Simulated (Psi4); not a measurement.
# CAM-B3LYP/6-311+G(d,p) run of CH5FSi (SMILES C[SiH2]F)

Aim: the vertical singlet–triplet gap of CH5FSi at CAM-B3LYP/6-311+G**, from 2 runs. The job is set up through a Python script.

The calculation is run with Psi4 1.11.

3 further runs of the same task are left out: 3 set aside as unsound or not needed.

**1. The system as given**

CH5FSi has 8 atoms, charge 0, and is taken as a singlet. As SMILES, `C[SiH2]F`. The coordinates come from a PBE0-D4/def2-TZVP relaxation.

Bond lengths: C1–Si2 1.853 Å, Si2–F3 1.604 Å, C1–H4 1.092 Å, C1–H5 1.094 Å, C1–H6 1.092 Å, Si2–H7 1.485 Å, Si2–H8 1.485 Å. Some angles: C1–Si2–F3 109.4°, C1–Si2–H7 111.5°, C1–Si2–H8 111.5°, F3–Si2–H7 107.3°, F3–Si2–H8 107.3°, Si2–C1–H4 111.0°, Si2–C1–H5 110.1°, Si2–C1–H6 111.1°, H7–Si2–H8 109.7°, H4–C1–H5 108.1°.

**2. The energy at CAM-B3LYP/6-311+G(d,p)**

job.py

```python
import psi4

psi4.set_memory(1600000000)
psi4.set_num_threads(1)
psi4.set_output_file('ch5fsi.out', False)

molecule = psi4.geometry("""
0 1
C     -0.521400     0.700300    -0.437000
Si     0.448400    -0.642000     0.395200
F      1.946500    -0.649600    -0.178800
H     -0.562400     0.542500    -1.517100
H     -1.546700     0.713200    -0.056500
H     -0.077200     1.680300    -0.248400
H      0.538700    -0.420800     1.860700
H     -0.133700    -1.981200     0.126000
symmetry c1
no_reorient
no_com
""")

options = {'reference': 'rks', 'puream': True, 'e_convergence': 1e-09, 'd_convergence': 1e-08, 'scf_type': 'pk', 'dft_radial_points': 99, 'dft_spherical_points': 590}
psi4.set_options(options)

e_tot, wfn = psi4.energy("cam-b3lyp/6-311+G**", molecule=molecule, return_wfn=True)
psi4.oeprop(wfn, "LOWDIN_CHARGES", "DIPOLE", "QUADRUPOLE", title="CAM-B3LYP")
print(f'cam-b3lyp/6-311+G** energy: {e_tot:.10f} Eh')
for k, v in sorted(psi4.core.scalar_variables().items()):
    print(f'{k:45s} {v:18.10f}')
```

On the command line:

```console
$ python job.py
```

ch5fsi.out, shortened:

```text
[...]
  Running in c1 symmetry.
[...]
  Nuclear repulsion =  115.959115419017664
[...]
  Multiplicity = 1
[...]
  Nalpha       = 17
  Nbeta        = 17
[...]
    Number of basis functions: 104
[...]
   @RKS iter   1:  -430.29386561717092   -4.30273e-01   7.29118e-03 ADIIS/DIIS
[...]
   @RKS iter  10:  -430.52318766866597   -2.56364e-11   5.65219e-09 DIIS
[...]
    Orbital Energies [Eh]
    ---------------------
    Doubly Occupied:
       1A    -66.205166     2A    -24.735625     3A    -10.237723
       4A     -5.379444     5A     -3.740856     6A     -3.736723
       7A     -3.736230     8A     -1.265940     9A     -0.797725
      10A     -0.624053    11A     -0.528406    12A     -0.523890
      13A     -0.508918    14A     -0.484177    15A     -0.477046
      16A     -0.398930    17A     -0.394777
[...]
  @RKS Final Energy:  -430.52318766866597
   => Energetics <=
    Nuclear Repulsion Energy =            115.9591154190176638
    One-Electron Energy =                -825.5343626136085504
    Two-Electron Energy =                 307.9533191612187011
    DFT Exchange-Correlation Energy =     -28.9012596352937301
    Empirical Dispersion Energy =           0.0000000000000000
    VV10 Nonlocal Energy =                  0.0000000000000000
    Total Energy =                       -430.5231876686659689
[...]
 Multipole Moments:
 ------------------------------------------------------------------------------------
     Multipole            Electronic (a.u.)      Nuclear  (a.u.)        Total (a.u.)
 ------------------------------------------------------------------------------------
 L = 1.  Multiply by 2.5417464519 to convert [e a0] to [Debye]
 Dipole X            :        -36.4305210           35.6901235           -0.7403975
 Dipole Y            :         19.3166833          -19.0835883            0.2330951
 Dipole Z            :         -2.6934116            2.7709054            0.0774938
 Magnitude           :                                                    0.7800815
 L = 2.  Multiply by 1.3450342976 to convert [e a0^2] to [Debye ang]
 Quadrupole XX       :       -171.3523581          148.4434217          -22.9089364
 Quadrupole XY       :         69.0859487          -68.2101288            0.8758199
[...]
```

On the terminal:

```text
cam-b3lyp/6-311+G** energy: -430.5231876687 Eh
CURRENT ENERGY                                   -430.5231876687
CURRENT REFERENCE ENERGY                         -430.5231876687
DD SOLVATION ENERGY                                 0.0000000000
DFT FUNCTIONAL TOTAL ENERGY                      -430.5231876687
DFT TOTAL ENERGY                                 -430.5231876687
DFT VV10 ENERGY                                     0.0000000000
DFT XC ENERGY                                     -28.9012596353
GRID ELECTRONS ALPHA                               17.0000000565
GRID ELECTRONS BETA                                17.0000000565
GRID ELECTRONS TOTAL                               34.0000001130
NUCLEAR REPULSION ENERGY                          115.9591154190
ONE-ELECTRON ENERGY                              -825.5343626136
PCM POLARIZATION ENERGY                             0.0000000000
PE ENERGY                                           0.0000000000
SCF ITERATION ENERGY                             -430.5231876687
SCF ITERATIONS                                     10.0000000000
SCF TOTAL ENERGY                                 -430.5231876687
TWO-ELECTRON ENERGY                               307.9533191612
XC GRID RADIAL POINTS                              99.0000000000
XC GRID SPHERICAL POINTS                          590.0000000000
XC GRID TOTAL POINTS                           447828.0000000000
```

Run time: 17 s. Hardware: 1 thread of INTEL XEON PLATINUM 8581C at 2.10GHz (Emerald Rapids), shared host; peak memory 0.78 GiB.

**3. The triplet, same level**

ch5fsi.py

```python
import psi4

psi4.set_memory('1600 MB')
psi4.set_num_threads(1)
psi4.set_output_file('run.log', False)

m = psi4.geometry("""
0 3
C     -0.98530320     1.32337521    -0.82581032
Si     0.84735319    -1.21320417     0.74681976
F      3.67835190    -1.22756609    -0.33788303
H     -1.06278197     1.02517642    -2.86690350
H     -2.92283940     1.34775267    -0.10676953
H     -0.14588686     3.17530681    -0.46940797
H      1.01799546    -0.79519675     3.51621340
H     -0.25265638    -3.74392540     0.23810549
units bohr
symmetry c1
no_reorient
no_com
""")

psi4.set_options({
    'basis': '6-311+G**',
    'reference': 'uks',
    'puream': True,
    'e_convergence': 1e-09,
    'd_convergence': 1e-08,
    'scf_type': 'pk',
    'dft_radial_points': 99,
    'dft_spherical_points': 590,
    'maxiter': 200,
})

result, w = psi4.energy("cam-b3lyp", return_wfn=True)
print(f'total energy {result:.8f} hartree = {result * 27.211386:.5f} eV')
for k, v in sorted(psi4.core.scalar_variables().items()):
    print(f'{k:45s} {v:18.10f}')
```

On the command line:

```console
$ python ch5fsi.py
```

run.log, shortened:

```text
[...]
  Running in c1 symmetry.
[...]
  Nuclear repulsion =  115.959115480258006
[...]
  Multiplicity = 3
[...]
  Nalpha       = 18
  Nbeta        = 16
[...]
    Number of basis functions: 104
[...]
   @UKS iter   1:  -429.96721057735226   -1.03614e-01   7.53059e-03 ADIIS/DIIS
[...]
   @UKS iter  25:  -430.23128742815055   -8.08939e-10   8.54286e-09 DIIS
[...]
   @S^2 Observed:                2.009994479E+00
[...]
    Orbital Energies [Eh]
    ---------------------
    Alpha Occupied:
       1A    -66.238963     2A    -24.767286     3A    -10.245041
       4A     -5.411935     5A     -3.774960     6A     -3.770936
       7A     -3.767443     8A     -1.295366     9A     -0.805773
      10A     -0.677371    11A     -0.573795    12A     -0.573189
      13A     -0.535418    14A     -0.505943    15A     -0.483997
      16A     -0.479876    17A     -0.419966    18A     -0.120406
    Alpha Virtual:
      19A      0.014269    20A      0.031310    21A      0.044694
      22A      0.058989    23A      0.073507    24A      0.088151
      25A      0.097383    26A      0.098560    27A      0.103966
[...]
  @UKS Final Energy:  -430.23128742815055
   => Energetics <=
    Nuclear Repulsion Energy =            115.9591154802580064
    One-Electron Energy =                -824.4980286241059275
    Two-Electron Energy =                 307.1219279270725337
    DFT Exchange-Correlation Energy =     -28.8143022113751499
    Empirical Dispersion Energy =           0.0000000000000000
    VV10 Nonlocal Energy =                  0.0000000000000000
    Total Energy =                       -430.2312874281505515
[...]
 Multipole Moments:
 ------------------------------------------------------------------------------------
     Multipole            Electronic (a.u.)      Nuclear  (a.u.)        Total (a.u.)
 ------------------------------------------------------------------------------------
 L = 1.  Multiply by 2.5417464519 to convert [e a0] to [Debye]
 Dipole X            :        -36.3410786           35.6901234           -0.6509552
 Dipole Y            :         19.2832321          -19.0835882            0.1996439
 Dipole Z            :         -2.6978910            2.7709053            0.0730144
 Magnitude           :                                                    0.6847857
[...]
```

Standard output:

```text
total energy -430.23128743 hartree = -11707.18963 eV
CURRENT ENERGY                                   -430.2312874282
CURRENT REFERENCE ENERGY                         -430.2312874282
DD SOLVATION ENERGY                                 0.0000000000
DFT FUNCTIONAL TOTAL ENERGY                      -430.2312874282
DFT TOTAL ENERGY                                 -430.2312874282
DFT VV10 ENERGY                                     0.0000000000
DFT XC ENERGY                                     -28.8143022114
GRID ELECTRONS ALPHA                               18.0000008879
GRID ELECTRONS BETA                                16.0000000881
GRID ELECTRONS TOTAL                               34.0000009760
NUCLEAR REPULSION ENERGY                          115.9591154803
ONE-ELECTRON ENERGY                              -824.4980286241
PCM POLARIZATION ENERGY                             0.0000000000
PE ENERGY                                           0.0000000000
SCF ITERATION ENERGY                             -430.2312874282
SCF ITERATIONS                                     25.0000000000
SCF TOTAL ENERGY                                 -430.2312874282
TWO-ELECTRON ENERGY                               307.1219279271
XC GRID RADIAL POINTS                              99.0000000000
XC GRID SPHERICAL POINTS                          590.0000000000
XC GRID TOTAL POINTS                           447828.0000000000
```

It took 59 s on 1 thread of INTEL XEON PLATINUM 8581C at 2.10GHz (Emerald Rapids), shared host; peak memory 0.79 GiB.

**4. Summary of results**

At CAM-B3LYP/6-311+G**:

| quantity | value |
| --- | --- |
| singlet: total energy | -430.52319 Eh |
| singlet: dipole moment | 1.98 D |
| singlet: HOMO energy | -10.74 eV |
| singlet: LUMO energy | 0.62 eV |
| singlet: HOMO–LUMO gap | 11.37 eV |
| triplet: total energy | -430.23129 Eh |
| triplet: dipole moment | 1.74 D |
| triplet: HOMO energy (highest over α and β) | -3.28 eV |
| triplet: ⟨S²⟩ | 2.010 |
| vertical energy of the triplet above the singlet | 7.943 eV |

**Reading.** At this shape the triplet lies 7.94 eV (766 kJ/mol) above the singlet.
